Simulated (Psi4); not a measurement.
**HF/cc-pVTZ-F12 (density fitting, sweep point 2) run of C2H5N (N-methylmethanimine)**

What is the vertical ionisation energy of C2H5N (N-methylmethanimine) at HF/cc-pVTZ-F12 (density fitting, sweep point 2)? 

The calculation is run with Psi4 1.11.

## Step 1: Starting point

C2H5N has 8 atoms, charge 0, and is taken as a singlet. SMILES: `C=NC`. The shape is that of a PBE0-D4/def2-TZVP optimisation.

Bond lengths: C1–N2 1.257 Å, N2–C3 1.439 Å, C1–H4 1.100 Å, C1–H5 1.090 Å, C3–H6 1.100 Å, C3–H7 1.093 Å, C3–H8 1.093 Å. Angles: C1–N2–C3 117.9°, N2–C1–H4 123.2°, N2–C1–H5 119.4°, N2–C3–H6 113.7°, N2–C3–H7 109.0°, N2–C3–H8 109.1°, H4–C1–H5 117.3°, H6–C3–H7 109.1°, H6–C3–H8 109.1°, H7–C3–H8 106.7°.

## Step 2: A single-point energy at HF/cc-pVTZ-F12 (density fitting, sweep point 2)

The input, job.py:

```python
import psi4

psi4.set_memory(1600000000)
psi4.set_num_threads(1)
psi4.core.set_output_file('c2h5n.out', False)

molecule = psi4.geometry("""
0 1
C     -0.710300     0.748600    -0.789300
N      0.446000     0.313400    -0.558400
C      0.623700    -0.564000     0.568100
H     -1.585200     0.492200    -0.173900
H     -0.872600     1.413800    -1.636900
H     -0.302900    -0.759200     1.127700
H      1.036200    -1.514100     0.218000
H      1.365100    -0.130600     1.244700
symmetry c1
""")

psi4.set_options({
    'basis': 'cc-pVTZ-F12',
    'puream': True,
    'scf_type': 'df',
})

e = psi4.energy('scf')
print(f'scf energy: {e:.10f} Eh')
```

Run with:

```sh
$ python job.py
```

c2h5n.out:

```text
[...]
  Running in c1 symmetry.
[...]
  Nuclear repulsion =   72.513254301366899
[...]
  Multiplicity = 1
[...]
  Nalpha       = 12
  Nbeta        = 12
[...]
    Number of basis functions: 249
[...]
   @DF-RHF iter   1:  -133.01897937210776   -6.61044e-01   1.65537e-03 DIIS/ADIIS
[...]
   @DF-RHF iter   8:  -133.12034740467064   -2.02272e-07   3.88313e-07 DIIS
[...]
    Orbital Energies [Eh]
    ---------------------
    Doubly Occupied:
       1A    -15.562961     2A    -11.270810     3A    -11.247258
       4A     -1.233801     5A     -0.960682     6A     -0.794428
       7A     -0.658305     8A     -0.632826     9A     -0.591372
      10A     -0.531375    11A     -0.421165    12A     -0.409405
[...]
  @DF-RHF Final Energy:  -133.12034740467064
   => Energetics <=
    Nuclear Repulsion Energy =             72.5132543013668993
    One-Electron Energy =                -322.6384360242747675
    Two-Electron Energy =                 117.0048343182372435
    Total Energy =                       -133.1203474046706390
[...]
 Multipole Moments:
 ------------------------------------------------------------------------------------
     Multipole            Electronic (a.u.)      Nuclear  (a.u.)        Total (a.u.)
 ------------------------------------------------------------------------------------
 L = 1.  Multiply by 2.5417464519 to convert [e a0] to [Debye]
 Dipole X            :          0.2771261           -0.8654080           -0.5882819
 Dipole Y            :          1.0185248           -1.1317762           -0.1132513
 Dipole Z            :         -1.4545490            1.7868560            0.3323069
 Magnitude           :                                                    0.6850761
[...]
```

Standard output:

```text
scf energy: -133.1203474047 Eh
```

It took 2.5 s on 1 thread of AMD EPYC 9R45 (Zen 5), shared host; peak memory 0.57 GiB.

## Step 3: The doublet cation, same level

The input, run.py:

```python
import psi4

psi4.set_memory(1600000000)
psi4.set_num_threads(1)
psi4.set_output_file('psi4.out', False)

geom = psi4.geometry("""
1 2
C     -0.710300     0.748600    -0.789300
N      0.446000     0.313400    -0.558400
C      0.623700    -0.564000     0.568100
H     -1.585200     0.492200    -0.173900
H     -0.872600     1.413800    -1.636900
H     -0.302900    -0.759200     1.127700
H      1.036200    -1.514100     0.218000
H      1.365100    -0.130600     1.244700
units angstrom
symmetry c1
""")

options = {'basis': 'cc-pVTZ-F12', 'reference': 'uhf', 'puream': True, 'scf_type': 'df', 'maxiter': 150}
psi4.set_options(options)

e_tot = psi4.energy('scf')
print(f'total energy {e_tot:.8f} hartree = {e_tot * 27.211386:.5f} eV')
for k, v in sorted(psi4.core.scalar_variables().items()):
    print(f'{k:45s} {v:18.10f}')
```

Run with:

```sh
$ python run.py
```

psi4.out:

```text
[...]
  Running in c1 symmetry.
[...]
  Nuclear repulsion =   72.513254301366899
[...]
  Multiplicity = 2
[...]
  Nalpha       = 12
  Nbeta        = 11
[...]
    Number of basis functions: 249
[...]
   @DF-UHF iter   1:  -132.70284216891150   -3.44907e-01   1.26421e-03 ADIIS/DIIS
[...]
   @DF-UHF iter  12:  -132.80662328010862   -9.37999e-07   8.04137e-07 DIIS
[...]
   @S^2 Observed:                9.154907619E-01
[...]
    Orbital Energies [Eh]
    ---------------------
    Alpha Occupied:
       1A    -15.962233     2A    -11.560441     3A    -11.497762
       4A     -1.602243     5A     -1.239156     6A     -1.099318
       7A     -0.981422     8A     -0.939984     9A     -0.900070
      10A     -0.795198    11A     -0.784583    12A     -0.737287
    Alpha Virtual:
      13A     -0.133918    14A     -0.094542    15A     -0.076293
      16A     -0.072607    17A     -0.053518    18A     -0.046768
      19A     -0.038226    20A     -0.023785    21A     -0.011901
      22A      0.001298    23A      0.021767    24A      0.025962
      25A      0.050037    26A      0.059739    27A      0.061493
[...]
  @DF-UHF Final Energy:  -132.80662328010862
   => Energetics <=
    Nuclear Repulsion Energy =             72.5132543013668993
    One-Electron Energy =                -315.6572526796493889
    Two-Electron Energy =                 110.3373750981738795
    Total Energy =                       -132.8066232801086244
  UHF NO Occupations:
  HONO-2 :   10  A 1.9969645
  HONO-1 :   11  A 1.9212712
[...]
 Multipole Moments:
 ------------------------------------------------------------------------------------
     Multipole            Electronic (a.u.)      Nuclear  (a.u.)        Total (a.u.)
 ------------------------------------------------------------------------------------
 L = 1.  Multiply by 2.5417464519 to convert [e a0] to [Debye]
 Dipole X            :          0.2780598           -0.8654080           -0.5873482
 Dipole Y            :          1.2908203           -1.1317762            0.1590441
 Dipole Z            :         -1.8211274            1.7868560           -0.0342715
 Magnitude           :                                                    0.6094649
[...]
```

On the terminal:

```text
total energy -132.80662328 hartree = -3613.85229 eV
CURRENT ENERGY                                   -132.8066232801
CURRENT REFERENCE ENERGY                         -132.8066232801
DD SOLVATION ENERGY                                 0.0000000000
HF KINETIC ENERGY                                 132.7424688929
HF POTENTIAL ENERGY                              -265.5490921730
HF TOTAL ENERGY                                  -132.8066232801
HF VIRIAL RATIO                                     2.0004832996
NUCLEAR REPULSION ENERGY                           72.5132543014
ONE-ELECTRON ENERGY                              -315.6572526796
PCM POLARIZATION ENERGY                             0.0000000000
PE ENERGY                                           0.0000000000
SCF ITERATION ENERGY                             -132.8066232801
SCF ITERATIONS                                     12.0000000000
SCF TOTAL ENERGY                                 -132.8066232801
TWO-ELECTRON ENERGY                               110.3373750982
```

Wall time 3.9 s (1 thread of AMD EPYC 9R45 (Zen 5), shared host); peak memory 0.57 GiB.

## Step 4: What came out

At HF/cc-pVTZ-F12 (density fitting, sweep point 2):

```
                                          quantity          value
                       singlet C2H5N: total energy  -133.12035 Eh
                      singlet C2H5N: dipole moment         1.74 D
                        singlet C2H5N: HOMO energy      -11.14 eV
                        singlet C2H5N: LUMO energy        1.36 eV
                      singlet C2H5N: HOMO–LUMO gap       12.50 eV
                      doublet cation: total energy  -132.80662 Eh
doublet cation: HOMO energy (highest over α and β)      -19.14 eV
 doublet cation: LUMO energy (lowest over α and β)       -6.35 eV
                              doublet cation: ⟨S²⟩          0.915
vertical ionisation energy (to the doublet cation)       8.537 eV
```

The vertical ionisation energy comes to 8.54 eV (824 kJ/mol). The negative HOMO energy of the first species, 11.14 eV, lies 2.60 eV above that difference. ⟨S²⟩ (doublet cation) is 0.92 where a pure doublet has 0.75: the reference is spin-contaminated.
